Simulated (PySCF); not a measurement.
Donors bound to Al(F)3. Isolated molecules, 0 K electronic values unless said otherwise. One relaxed conformer stands for each flexible species; it need not be the lowest. Strings in code marks are SMILES.

Method: B3LYP-D3(BJ)/def2-TZVP // B3LYP-D3(BJ)/def2-SVP run with PySCF. All candidates: neutral, multiplicity 1. B3LYP has the VWN-RPA correlation part, as in Gaussian. Delta-SCF ions had no search for a lower state. 

| Item | Value |
|---|---|
| vertical ionisation energy (Delta-SCF) | 12.69 eV |
| HOMO–LUMO gap | 8.96 eV |
| dipole moment | 2.10 D |

Q: Identify which member has these values.
A) `O`
B) `[F][Al]([F])[F]`
C) [Al(F)3(N(CH3)3)]
D) `CC#N`

A: A, `O`. The others give `CC#N`: 12.20 eV, 9.63 eV, 4.01 D; `[F][Al]([F])[F]`: 14.29 eV, 9.41 eV, 0.00 D; [Al(F)3(N(CH3)3)]: 11.33 eV, 9.21 eV, 6.11 D
